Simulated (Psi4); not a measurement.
# C4H6O2 (methyl acrylate) at DSD-PBEP86/6-31G(d) (density fitting for correlation, spherical functions)

Aim: the energy change on altering one bond length of C4H6O2 (methyl acrylate) at DSD-PBEP86/6-31G* (density fitting for correlation, spherical functions), from 2 runs. 

Program for the calculation: Psi4 1.11.

1 further run of the same task is left out (set aside as unsound or not needed).

**1. The structure to begin with**

C4H6O2 has 12 atoms, charge 0, and is taken as a singlet. SMILES: `C=CC(=O)OC`. The shape is that of a PBE0-D4/def2-TZVP optimisation. This is one conformer, not always the lowest.

Bond lengths: C1–C2 1.325 Å, C2–C3 1.478 Å, C3–O4 1.203 Å, C3–O5 1.341 Å, O5–C6 1.423 Å, C1–H7 1.084 Å, C1–H8 1.083 Å, C2–H9 1.084 Å, C6–H10 1.091 Å, C6–H11 1.088 Å, C6–H12 1.091 Å. Some angles: C1–C2–C3 120.5°, C2–C3–O4 125.8°, C2–C3–O5 110.7°, O4–C3–O5 123.5°, C3–O5–C6 115.1°, C1–C2–H9 122.5°, C3–C2–H9 117.0°, C2–C1–H7 120.1°, C2–C1–H8 121.6°, O5–C6–H10 110.6°.

**2. The energy at DSD-PBEP86/6-31G(d) (density fitting for correlation, spherical functions)**

c4h6o2.inp reads:

```
memory 1600 MB

molecule mol {
  C     -2.188400     1.173500     0.033200
  C     -0.898000     1.068600     0.317400
  C     -0.132300    -0.126500    -0.095900
  O     -0.573100    -1.071600    -0.696400
  O      1.147600    -0.025700     0.290700
  C      1.973000    -1.129800    -0.060300
  H     -2.692500     0.379400    -0.506600
  H     -2.765600     2.041400     0.327700
  H     -0.356100     1.838200     0.854600
  H      1.998300    -1.261200    -1.143100
  H      2.964900    -0.893300     0.318300
  H      1.599100    -2.048400     0.394500
  units angstrom
  symmetry c1
}

set {
  basis 6-31G*
  reference rks
  puream true
  e_convergence 1e-09
  d_convergence 1e-08
  scf_type pk
  dft_radial_points 99
  dft_spherical_points 590
  num_frozen_docc 6
}

result, w = energy("dsd-pbep86", return_wfn=True)
print_variables()
```

Run with:

```
psi4 c4h6o2.inp c4h6o2.out -n 1
```

c4h6o2.out, cut to the lines that bear on the results:

```text
[...]
  Running in c1 symmetry.
[...]
  Nuclear repulsion =  228.790797060574903
[...]
  Multiplicity = 1
[...]
  Nalpha       = 23
  Nbeta        = 23
[...]
    Number of basis functions: 96
[...]
   @RKS iter   1:  -305.22880381443696   -8.20170e-01   5.81932e-03 DIIS/ADIIS
[...]
   @RKS iter  13:  -305.37115691769105   -1.98952e-12   4.18666e-09 DIIS
[...]
    Orbital Energies [Eh]
    ---------------------
    Doubly Occupied:
       1A    -20.111432     2A    -20.051366     3A    -11.002365
       4A    -10.909424     5A    -10.881536     6A    -10.875144
       7A     -1.345777     8A     -1.244489     9A     -0.986047
      10A     -0.898460    11A     -0.776687    12A     -0.691120
      13A     -0.647838    14A     -0.610250    15A     -0.609841
      16A     -0.569856    17A     -0.528020    18A     -0.503271
      19A     -0.492079    20A     -0.469776    21A     -0.406788
      22A     -0.389995    23A     -0.359314
[...]
  @RKS Final Energy:  -305.37115691769105
   => Energetics <=
    Nuclear Repulsion Energy =            228.7907970605749028
    One-Electron Energy =                -869.2207584658235646
    Two-Electron Energy =                 346.7765049558884130
    DFT Exchange-Correlation Energy =     -11.7177004683308414
    Empirical Dispersion Energy =           0.0000000000000000
    VV10 Nonlocal Energy =                  0.0000000000000000
    Total Energy =                       -305.3711569176910530
[...]
 Multipole Moments:
 ------------------------------------------------------------------------------------
     Multipole            Electronic (a.u.)      Nuclear  (a.u.)        Total (a.u.)
 ------------------------------------------------------------------------------------
 L = 1.  Multiply by 2.5417464519 to convert [e a0] to [Debye]
 Dipole X            :         -0.7960401            1.0318758            0.2358357
 Dipole Y            :          0.0580220            0.4183176            0.4763397
 Dipole Z            :         -0.1781017            0.4841016            0.3059999
 Magnitude           :                                                    0.6133139
[...]
```

Wall time 18 s (1 thread of Intel Xeon 6975P-C (Granite Rapids), shared host); peak memory 0.89 GiB.

**3. The distorted shape**

c4h6o2.xyz reads:

```xyz
12
C4H6O2
C     -2.122274     1.315277     0.123283
C     -0.831874     1.210377     0.407483
C     -0.066174     0.015277    -0.005817
O     -0.573100    -1.071600    -0.696400
O      1.213726     0.116077     0.380783
C      2.039126    -0.988023     0.029783
H     -2.626374     0.521177    -0.416517
H     -2.699474     2.183177     0.417783
H     -0.289974     1.979977     0.944683
H      2.064426    -1.119423    -1.053017
H      3.031026    -0.751523     0.408383
H      1.665226    -1.906623     0.484583
```

run_ase.py reads:

```python
import numpy as np
from ase.calculators.psi4 import Psi4
from ase.io import read

mol = read('c4h6o2.xyz')
calc = Psi4(atoms=mol, method='dsd-pbep86', basis='6-31G*', memory='1600MB', num_threads=1, charge=0, multiplicity=1, label='c4h6o2')
calc.psi4.set_options({'puream': True, 'e_convergence': 1e-09, 'd_convergence': 1e-08, 'scf_type': 'pk', 'dft_radial_points': 99, 'dft_spherical_points': 590, 'num_frozen_docc': 6})
mol.calc = calc

print(f'energy: {mol.get_potential_energy():.6f} eV')
```

Run with:

```
python run_ase.py
```

c4h6o2.dat, cut to the lines that bear on the results:

```text
[...]
  Running in c1 symmetry.
[...]
  Nuclear repulsion =  223.570552885587631
[...]
  Multiplicity = 1
[...]
  Nalpha       = 23
  Nbeta        = 23
[...]
    Number of basis functions: 96
[...]
   @RKS iter   1:  -305.15657616581979   -1.09520e+00   6.35905e-03 DIIS/ADIIS
[...]
   @RKS iter  14:  -305.32946860692516   -6.25278e-13   4.26394e-09 DIIS
[...]
    Orbital Energies [Eh]
    ---------------------
    Doubly Occupied:
       1A    -20.134014     2A    -20.045080     3A    -11.025206
       4A    -10.914246     5A    -10.890438     6A    -10.885631
       7A     -1.340013     8A     -1.158002     9A     -0.994222
      10A     -0.907445    11A     -0.784955    12A     -0.698922
      13A     -0.644709    14A     -0.612155    15A     -0.610213
      16A     -0.553531    17A     -0.531683    18A     -0.489628
      19A     -0.483198    20A     -0.462408    21A     -0.394307
      22A     -0.374519    23A     -0.353925
[...]
  @RKS Final Energy:  -305.32946860692516
   => Energetics <=
    Nuclear Repulsion Energy =            223.5705528855876310
    One-Electron Energy =                -858.8676366036625041
    Two-Electron Energy =                 341.6470408730639861
    DFT Exchange-Correlation Energy =     -11.6794257619143007
    Empirical Dispersion Energy =           0.0000000000000000
    VV10 Nonlocal Energy =                  0.0000000000000000
    Total Energy =                       -305.3294686069251611
[...]
 Multipole Moments:
 ------------------------------------------------------------------------------------
     Multipole            Electronic (a.u.)      Nuclear  (a.u.)        Total (a.u.)
 ------------------------------------------------------------------------------------
 L = 1.  Multiply by 2.5417464519 to convert [e a0] to [Debye]
 Dipole X            :         -0.7530383            1.1008240            0.3477857
 Dipole Y            :          0.2039490            0.5661456            0.7700946
 Dipole Z            :         -0.0919423            0.5780293            0.4860869
 Magnitude           :                                                    0.9748236
[...]
```

On the terminal:

```text
energy: -8320.983421 eV
```

It took 19 s on 1 thread of Intel Xeon 6975P-C (Granite Rapids), shared host; peak memory 0.91 GiB.

**4. Summary of results**

Level: DSD-PBEP86/6-31G* (density fitting for correlation, spherical functions), 6 core orbitals frozen.

```
                                                         quantity          value
                                        first shape: total energy  -305.81916 Eh
                   first shape: HOMO energy (SCF part's orbitals)       -9.78 eV
                   first shape: LUMO energy (SCF part's orbitals)        1.40 eV
                 first shape: HOMO–LUMO gap (SCF part's orbitals)       11.18 eV
                                    distorted shape: total energy  -305.79050 Eh
               distorted shape: HOMO energy (SCF part's orbitals)       -9.63 eV
               distorted shape: LUMO energy (SCF part's orbitals)        0.78 eV
             distorted shape: HOMO–LUMO gap (SCF part's orbitals)       10.41 eV
energy change with the C3–O4 bond stretched from 1.203 to 1.384 Å       0.780 eV
```

With the C3–O4 bond stretched from 1.203 to 1.384 Å the energy rises by 0.78 eV (18.0 kcal/mol). The first shape isn't relaxed at this level, so the change isn't measured from a minimum.
